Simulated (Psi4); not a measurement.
# USCS-MP2/def2-QZVP (sfX2C, density fitting) run of C2H3 (SMILES [CH]=C), part 2 of 2

Psi4 1.11. Earlier steps stand in the parts before.

### 3 The quartet

input.json

```json
{
 "schema_name": "qcschema_input",
 "schema_version": 1,
 "molecule": {
  "schema_name": "qcschema_molecule",
  "schema_version": 2,
  "symbols": ["C", "C", "H", "H", "H"],
  "geometry": [0.92316901, -0.80577922, 1.0694716, -0.25653032, 0.71197321, -0.42284512, 0.92364144, -2.75291522, 1.57739219, -1.77908266, 0.14231527, -1.70065903, 0.18880254, 2.70442485, -0.52337855],
  "molecular_charge": 0,
  "molecular_multiplicity": 4
 },
 "driver": "energy",
 "model": {
  "method": "scs-mp2",
  "basis": "def2-QZVP"
 },
 "keywords": {
  "reference": "uhf",
  "scf_type": "df",
  "mp2_type": "df",
  "relativistic": "x2c"
 }
}
```

On the command line:

```console
$ psi4 --qcschema input.json -n 1 --memory 1600MB
```

stdout:

```text
Psi4 1.11 release

Relativistic analytic gradients are not implemented yet, re-routing to finite differences.

   => Loading Basis Set <=

    Name: DEF2-QZVP
    Role: ORBITAL
    Keyword: BASIS

         ---------------------------------------------------------
                                   SCF
                              UHF Reference
                        1 Threads,   1525 MiB Core
         ---------------------------------------------------------

  ==> Geometry <==

    Molecular point group: c1
    Full point group: C1

    Geometry (in Bohr), charge = 0, multiplicity = 4:

       Center              X                  Y                   Z               Mass
    ------------   -----------------  -----------------  -----------------  -----------------
         C            0.652004435325    -0.767623023084     0.806447976149    12.000000000000
         C           -0.527694894675     0.750129406916    -0.685868743851    12.000000000000
         H            0.652476865325    -2.714759023084     1.314368566149     1.007825032230
         H           -2.050247234675     0.180471466916    -1.963682653851     1.007825032230
         H           -0.082362034675     2.742581046916    -0.786402173851     1.007825032230

  Running in c1 symmetry.

  Rotational constants: A =      8.19835  B =      1.10791  C =      0.97601 [cm^-1]
  Rotational constants: A = 245780.45530  B =  33214.20064  C =  29260.07934 [MHz]
  Nuclear repulsion =   28.740158571182899

  Charge       = 0
  Multiplicity = 4
  Electrons    = 15
  Nalpha       = 9
  Nbeta        = 6

  ==> Algorithm <==

  SCF Algorithm Type is DF.
  DIIS enabled.
  MOM disabled.
  Fractional occupation disabled.
  Guess Type is SAD.
  Energy threshold   = 1.00e-08
  Density threshold  = 1.00e-08
  Integral threshold = 1.00e-12

  ==> Primary Basis <==

  Basis Set: DEF2-QZVP
    Blend: DEF2-QZVP
    Number of shells: 64
    Number of basis functions: 204
    Number of Cartesian functions: 249
    Spherical Harmonics?: true
    Max angular momentum: 4

   => Loading Basis Set <=

    Name: (DEF2-QZVP AUX)
    Role: JKFIT
    Keyword: DF_BASIS_SCF

   => Loading Basis Set <=

    Name: (DEF2-QZVP AUX)
    Role: DECON
    Keyword: BASIS_RELATIVISTIC

  ==> Integral Setup <==

  DFHelper Memory: AOs need 0.072 GiB; user supplied 1.118 GiB.
  SCF_SUBTYPE=INCORE selected. In-core MEM_DF algorithm will be used.
  Using in-core AOs.

  ==> MemDFJK: Density-Fitted J/K Matrices <==

    J tasked:                   Yes
    K tasked:                   Yes
    wK tasked:                   No
    Memory [MiB]:              1144
    Algorithm:                 Core
    Schwarz Cutoff:           1E-12
    Mask sparsity (%):       0.5334
    Fitting Condition:        1E-10

   => Auxiliary Basis Set <=

  Basis Set: (DEF2-QZVP AUX)
    Blend: DEF2-UNIVERSAL-JKFIT
    Number of shells: 68
    Number of basis functions: 204
    Number of Cartesian functions: 238
    Spherical Harmonics?: true
    Max angular momentum: 4

 OEINTS: Using relativistic (X2C) overlap, kinetic, and potential integrals.
         ------------------------------------------------------------
         Spin-Free X2C Integrals at the One-Electron Level (SFX2C-1e)
         ------------------------------------------------------------

  ==> X2C Options <==

    Computational Basis: DEF2-QZVP
    X2C Basis: (DEF2-QZVP AUX)
    The X2C Hamiltonian will be computed in the X2C Basis

    Comparing only 204 out of 253 elements of H_Dirac

    The 1-norm of |H_X2C - H_Dirac| is: 317.468011617612

    WARNING: The X2C and Dirac Hamiltonians have substatially different eigenvalues!
             This is probably caused by the recontraction of the basis set.

  Minimum eigenvalue in the overlap matrix is 8.3040638219E-05.
  Reciprocal condition number of the overlap matrix is 1.0295824995E-05.
    Using symmetric orthogonalization.

  ==> Pre-Iterations <==

  SCF Guess: Superposition of Atomic Densities via on-the-fly atomic UHF (no occupation information).

   -------------------------
    Irrep   Nso     Nmo
   -------------------------
     A        204     204
   -------------------------
    Total     204     204
   -------------------------

  ==> Iterations <==

                           Total Energy        Delta E     RMS |[F,P]|

   @DF-UHF iter SAD:   -76.60284638274999   -7.66028e+01   0.00000e+00
   @DF-UHF iter   1:   -77.25222322934593   -6.49377e-01   1.48750e-03 ADIIS/DIIS
   @DF-UHF iter   2:   -77.30964477080434   -5.74215e-02   5.36671e-04 ADIIS/DIIS
   @DF-UHF iter   3:   -77.31893564866256   -9.29088e-03   2.04342e-04 ADIIS/DIIS
   @DF-UHF iter   4:   -77.32172963393549   -2.79399e-03   6.54369e-05 DIIS
   @DF-UHF iter   5:   -77.32208027670532   -3.50643e-04   2.49068e-05 DIIS
   @DF-UHF iter   6:   -77.32212443528414   -4.41586e-05   1.07381e-05 DIIS
   @DF-UHF iter   7:   -77.32213290389531   -8.46861e-06   3.61312e-06 DIIS
   @DF-UHF iter   8:   -77.32213391306536   -1.00917e-06   1.13573e-06 DIIS
   @DF-UHF iter   9:   -77.32213401946429   -1.06399e-07   3.25104e-07 DIIS
   @DF-UHF iter  10:   -77.32213402863029   -9.16600e-09   1.03892e-07 DIIS
   @DF-UHF iter  11:   -77.32213402959135   -9.61066e-10   3.27463e-08 DIIS
   @DF-UHF iter  12:   -77.32213402967709   -8.57341e-11   1.00366e-08 DIIS
   @DF-UHF iter  13:   -77.32213402968398   -6.89226e-12   3.29724e-09 DIIS
  Energy and wave function converged.

  ==> Post-Iterations <==

   @Spin Contamination Metric:   2.081615203E-02
   @S^2 Expected:                3.750000000E+00
   @S^2 Observed:                3.770816152E+00
   @S   Expected:                1.500000000E+00
   @S   Observed:                1.500000000E+00

    Orbital Energies [Eh]
    ---------------------

    Alpha Occupied:

       1A    -11.248174     2A    -11.238195     3A     -1.117365
       4A     -0.829059     5A     -0.655767     6A     -0.618708
       7A     -0.554717     8A     -0.403741     9A     -0.247132

    Alpha Virtual:

      10A      0.118976    11A      0.132017    12A      0.155956
      13A      0.198164    14A      0.205066    15A      0.225058
      16A      0.270089    17A      0.279536    18A      0.300349
      19A      0.365407    20A      0.416481    21A      0.425246
      22A      0.485069    23A      0.496886    24A      0.539186
      25A      0.603382    26A      0.640802    27A      0.673567
      28A      0.683612    29A      0.744776    30A      0.782801
      31A      0.829324    32A      0.878250    33A      0.884737
      34A      0.889941    35A      0.909565    36A      0.946931
      37A      0.951059    38A      0.980452    39A      1.009046
[... 51 lines of this table left out ...]
     193A     10.802320   194A     10.847981   195A     11.120031
     196A     11.378379   197A     11.527982   198A     12.044509
     199A     13.158202   200A     13.435480   201A     29.127527
     202A     30.248144   203A    147.235244   204A    148.418093

    Beta Occupied:

       1A    -11.218169     2A    -11.202843     3A     -0.968092
       4A     -0.713874     5A     -0.611353     6A     -0.561255

    Beta Virtual:

       7A      0.029443     8A      0.100412     9A      0.129886
      10A      0.143364    11A      0.163557    12A      0.191129
      13A      0.212682    14A      0.259579    15A      0.262941
      16A      0.313050    17A      0.323046    18A      0.382320
      19A      0.421135    20A      0.442918    21A      0.460495
      22A      0.525811    23A      0.554378    24A      0.574135
      25A      0.642601    26A      0.688479    27A      0.706982
      28A      0.750200    29A      0.787528    30A      0.795563
      31A      0.872666    32A      0.904834    33A      0.918815
      34A      0.934725    35A      0.937021    36A      0.981940
[... 52 lines of this table left out ...]
     193A     10.809205   194A     10.852161   195A     11.131012
     196A     11.381296   197A     11.531802   198A     12.048644
     199A     13.165104   200A     13.442873   201A     29.141566
     202A     30.261236   203A    147.238876   204A    148.421495

    Final Occupation by Irrep:
              A
    DOCC [     6 ]
    SOCC [     3 ]
    NA   [     9 ]
    NB   [     6 ]

  @DF-UHF Final Energy:   -77.32213402968398

   => Energetics <=

    Nuclear Repulsion Energy =             28.7401585711828993
    One-Electron Energy =                -159.9361401682352835
    Two-Electron Energy =                  53.8738475673684079
    Total Energy =                        -77.3221340296839799

  UHF NO Occupations:
  HONO-2 :    7  A 1.0000000
  HONO-1 :    8  A 1.0000000
  HONO-0 :    9  A 1.0000000
  LUNO+0 :   10  A 0.0063440
  LUNO+1 :   11  A 0.0028002
  LUNO+2 :   12  A 0.0006773
  LUNO+3 :   13  A 0.0006067

Computation Completed

Properties will be evaluated at   0.000000,   0.000000,   0.000000 [a0]

Properties computed using the SCF density matrix

 Multipole Moments:

 ------------------------------------------------------------------------------------
     Multipole            Electronic (a.u.)      Nuclear  (a.u.)        Total (a.u.)
 ------------------------------------------------------------------------------------

 L = 1.  Multiply by 2.5417464519 to convert [e a0] to [Debye]
 Dipole X            :          0.5686145           -0.7342752           -0.1656607
 Dipole Y            :         -0.1790050            0.1033318           -0.0756732
 Dipole Z            :          0.5770266           -0.7122409           -0.1352143
 Magnitude           :                                                    0.2268321

 ------------------------------------------------------------------------------------

	total time  =          2 seconds =       0.03 minutes
   => Loading Basis Set <=

    Name: (DEF2-QZVP AUX)
    Role: DECON
    Keyword: BASIS_RELATIVISTIC

 MINTS: Wrapper to libmints.

   Calculation information:
      Number of threads:                 1
      Number of atoms:                   5
      Number of AO shells:              64
      Number of SO shells:              64
      Number of primitives:             97
      Number of atomic orbitals:       249
      Number of basis functions:       204

      Number of irreps:                  1
      Integral cutoff                 1.00e-12
      Number of functions per irrep: [ 204 ]

 OEINTS: Overlap, kinetic, potential, dipole, and quadrupole integrals
         stored in file 35.

      Computing two-electron integrals...done
      Computed 208563036 non-zero two-electron integrals.
        Stored in file 33.

  Module OCC Options:
  ----------------------------------------------------------------------------
  ACTIVE                        => (empty)
  BASIS_RELATIVISTIC            => (empty)
  BENCH                         => (empty)
  CACHELEVEL                    => (empty)
  CCL_ENERGY                    => (empty)
  CC_MAXITER                    => (empty)
  CC_TYPE                       => (empty)
  CEPA_OS_SCALE                 => (empty)
  CEPA_SOS_SCALE                => (empty)
  CEPA_SS_SCALE                 => (empty)
  CEPA_TYPE                     => (empty)
  CI_TYPE                       => (empty)
  CUBEPROP_BASIS_FUNCTIONS      => (empty)
  CUBEPROP_FILEPATH             => (empty)
  CUBEPROP_ISOCONTOUR_THRESHOLD => (empty)
  CUBEPROP_ORBITALS             => (empty)
  CUBEPROP_TASKS                => (empty)
  CUBIC_BASIS_TOLERANCE         => (empty)
  CUBIC_BLOCK_MAX_POINTS        => (empty)
  CUBIC_GRID_OVERAGE            => (empty)
  CUBIC_GRID_SPACING            => (empty)
  CUTOFF                        => (empty)
  DDX                           => (empty)
  DEBUG                         => (empty)
  DERTYPE                       => (empty)
  DF_BASIS_CC                   => (empty)
  DIE_IF_NOT_CONVERGED          => (empty)
  DIIS_MAX_VECS                 => (empty)
  DIIS_MIN_VECS                 => (empty)
  DKH_ORDER                     => (empty)
  DOCC                          => (empty)
  DO_DIIS                       => (empty)
  DO_LEVEL_SHIFT                => (empty)
  DO_SCS                        => (empty)
  DO_SOS                        => (empty)
  E3_SCALE                      => (empty)
  EA_POLES                      => (empty)
  EKT_EA                        => (empty)
  EKT_IP                        => (empty)
  EP_EA_POLES                   => (empty)
  EP_IP_POLES                   => (empty)
  EP_MAXITER                    => (empty)
  EXTERNAL_POTENTIAL_SYMMETRY   => (empty)
  E_CONVERGENCE                 => 1e-06           !
  FREEZE_CORE                   => (empty)
  FREEZE_CORE_POLICY            => (empty)
  FROZEN_DOCC                   => (empty)
  FROZEN_UOCC                   => (empty)
  INTEGRAL_PACKAGE              => (empty)
  IP_POLES                      => (empty)
  LEVEL_SHIFT                   => (empty)
  LITERAL_CFOUR                 => (empty)
  LS_THC_BASIS_TOLERANCE        => (empty)
  LS_THC_DF                     => (empty)
  LS_THC_PRUNING_SCHEME         => (empty)
  LS_THC_RADIAL_POINTS          => (empty)
  LS_THC_SPHERICAL_POINTS       => (empty)
  LS_THC_S_EPSILON              => (empty)
  LS_THC_WEIGHTS_TOLERANCE      => (empty)
  MAT_NUM_COLUMN_PRINT          => (empty)
  MAX_MOGRAD_CONVERGENCE        => (empty)
  MAX_RADIAL_MOMENT             => (empty)
  MBIS_D_CONVERGENCE            => (empty)
  MBIS_MAXITER                  => (empty)
  MBIS_PRUNING_SCHEME           => (empty)
  MBIS_RADIAL_POINTS            => (empty)
  MBIS_SPHERICAL_POINTS         => (empty)
  MOGRAD_DAMPING                => (empty)
  MOLDEN_WITH_VIRTUAL           => (empty)
  MO_MAXITER                    => (empty)
  MO_READ                       => (empty)
  MO_STEP_MAX                   => (empty)
  MO_WRITE                      => (empty)
  MP2_OS_SCALE                  => (empty)
  MP2_SOS_SCALE                 => (empty)
  MP2_SOS_SCALE2                => (empty)
  MP2_SS_SCALE                  => (empty)
  MP2_TYPE                      => DF              !
  MP_TYPE                       => (empty)
  NAT_ORBS                      => (empty)
  NUM_FROZEN_DOCC               => (empty)
  NUM_FROZEN_UOCC               => (empty)
  NUM_GPUS                      => (empty)
  OCC_ORBS_PRINT                => (empty)
  OEPROP                        => (empty)
  OPT_METHOD                    => (empty)
  ORBITAL_OPTIMIZER_PACKAGE     => (empty)
  ORB_OPT                       => FALSE           !
  ORB_RESP_SOLVER               => (empty)
  ORTH_TYPE                     => (empty)
  OS_SCALE                      => (empty)
  PARENT_SYMMETRY               => (empty)
  PCG_BETA_TYPE                 => (empty)
  PCG_CONVERGENCE               => (empty)
  PCG_MAXITER                   => (empty)
  PCM                           => (empty)
  PE                            => (empty)
  PRINT                         => (empty)
  PRINT_NOONS                   => (empty)
  PROPERTIES                    => (empty)
  PROPERTIES_ORIGIN             => (empty)
  PUREAM                        => (empty)
  QC_MODULE                     => (empty)
  RAS1                          => (empty)
  RAS2                          => (empty)
  RAS3                          => (empty)
  RAS4                          => (empty)
  RELATIVISTIC                  => X2C             !
  RELAXED                       => (empty)
  REMP_A                        => (empty)
  RESTRICTED_DOCC               => (empty)
  RESTRICTED_UOCC               => (empty)
  RMS_MOGRAD_CONVERGENCE        => (empty)
  R_CONVERGENCE                 => (empty)
  SCF_TYPE                      => DF              !
  SCREENING                     => (empty)
  SCS_TYPE                      => (empty)
  SOCC                          => (empty)
  SOS_TYPE                      => (empty)
  SPIN_SCALE_TYPE               => SCS             !
  SS_SCALE                      => (empty)
  SYMMETRIZE                    => (empty)
  TPDM_ABCD_TYPE                => (empty)
  WFN                           => (empty)
  WFN_TYPE                      => OMP2            !
  WRITER_FILE_LABEL             => (empty)
  ZORA_BASIS_TOLERANCE          => (empty)
  ZORA_NR_DEBUG                 => (empty)
  ZORA_PRUNING_SCHEME           => (empty)
  ZORA_RADIAL_POINTS            => (empty)
  ZORA_SPHERICAL_POINTS         => (empty)

 ==============================================================================
 ==============================================================================
 ==============================================================================

                             MP2

 ==============================================================================
 ==============================================================================
 ==============================================================================

	MO spaces per irreps...

	IRREP   FC   AOCC  BOCC  AVIR    BVIR  FV
	==========================================
	   A     0     9     6   195    198     0
	==========================================

	Computing MP2 energy using SCF MOs (Canonical MP2)...
	==============================================================================
	Nuclear Repulsion Energy (a.u.)    :    28.74015857118290
	SCF Energy (a.u.)                  :   -77.32213402968398
	REF Energy (a.u.)                  :   -77.32213402968398
	Alpha-Alpha Contribution (a.u.)    :    -0.05538315871216
	Alpha-Beta Contribution (a.u.)     :    -0.24809972060305
	Beta-Beta Contribution (a.u.)      :    -0.01301823774833
	Scaled_SS Correlation Energy (a.u.):    -0.02280046548683
	Scaled_OS Correlation Energy (a.u.):    -0.29771966472366
	SCS-MP2 Total Energy (a.u.)        :   -77.64265415989448
	SOS-MP2 Total Energy (a.u.)        :   -77.61985369440764
	SCSN-MP2 Total Energy (a.u.)       :   -77.44252048745444
	SCS-MP2-VDW Total Energy (a.u.)    :   -77.67390237028613
	SOS-PI-MP2 Total Energy (a.u.)     :   -77.66947363852825
	MP2 Correlation Energy (a.u.)      :    -0.31650111706354
	MP2 Total Energy (a.u.)            :   -77.63863514674752
	==============================================================================

	total time  =         33 seconds =       0.55 minutes

    Psi4 run time: 0:00:42.75
```

The result, in JSON:

```text
{
 "driver": "energy",
 "model": {
  "method": "scs-mp2",
  "basis": "def2-QZVP"
 },
 "success": true,
 "return_result": -77.64265415989448,
 "properties": {
  "calcinfo_nbasis": 204,
  "calcinfo_nmo": 204,
  "calcinfo_nalpha": 9,
  "calcinfo_nbeta": 6,
  "calcinfo_natom": 5,
  "nuclear_repulsion_energy": 28.7401585711829,
  "return_energy": -77.64265415989448,
  "scf_one_electron_energy": -159.93614016823528,
  "scf_two_electron_energy": 53.87384756736841,
  "scf_dipole_moment": [-0.1656606878772019, -0.07567319695993197, -0.13521431091754277],
  "scf_total_energy": -77.32213402968398,
  "scf_iterations": 13,
  "mp2_same_spin_correlation_energy": -0.06840139646049431,
  "mp2_opposite_spin_correlation_energy": -0.24809972060304833,
  "mp2_singles_energy": 0.0,
  "mp2_doubles_energy": -0.3165011170635426,
  "mp2_correlation_energy": -0.3165011170635381,
  "mp2_total_energy": -77.63863514674752
 }
}
```

Run time: 44 s. Hardware: 1 thread of AMD EPYC 9R45 (Zen 5), shared host; peak memory 1.7 GiB.

### 4 Summary of results

The summary covers parts 1 to 2.

Level: USCS-MP2/def2-QZVP (sfX2C, density fitting).

```
                                                           quantity         value
                                              doublet: total energy  -77.81399 Eh
doublet: HOMO energy (Hartree–Fock orbitals) (highest over α and β)     -10.83 eV
 doublet: LUMO energy (Hartree–Fock orbitals) (lowest over α and β)       2.61 eV
                                        doublet: correlation energy    -360.6 mEh
                         doublet: ⟨S²⟩ of the reference determinant         0.911
                                              quartet: total energy  -77.64265 Eh
quartet: HOMO energy (Hartree–Fock orbitals) (highest over α and β)      -6.72 eV
 quartet: LUMO energy (Hartree–Fock orbitals) (lowest over α and β)       0.80 eV
                                        quartet: correlation energy    -320.5 mEh
                         quartet: ⟨S²⟩ of the reference determinant         3.771
                   vertical energy of the quartet above the doublet      4.662 eV
```

**Reading.** At this shape the quartet lies 4.66 eV (108 kcal/mol) above the doublet. ⟨S²⟩ (doublet) is 0.91 where a pure doublet has 0.75: the reference is spin-contaminated.
